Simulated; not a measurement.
fcc Sr, treated with HSE06 (PAW).

A relaxed, unreconstructed slab of the (111) face has 3 atoms, two equal faces of 16.135 Å² each and an energy of -10639.6232 eV. A bulk cell of 3 atoms with the same orientation and in-plane k mesh has -10640.3271 eV. Energies are extrapolated to zero smearing.

Numerical settings: plane-wave cutoff 500 eV, 12×12×1 k mesh (along the axes of the cell as run), Fermi–Dirac smearing 0.1 eV, scalar-relativistic PAW data made under PBE.

Worked out: γ = (E_slab − N E_bulk per atom)/2A = [-10639.6232 − 3 × (-10640.3271/3)]/(2 × 16.135) = 0.0218 eV/Å². With 16.022 J/m² per eV/Å² this is 0.35 J/m², or 0.35 eV per surface cell and face.

Note: exact exchange on metals is sensitive to the k mesh and can open a false gap; the run warned that its exchange threshold was loose for the stress.
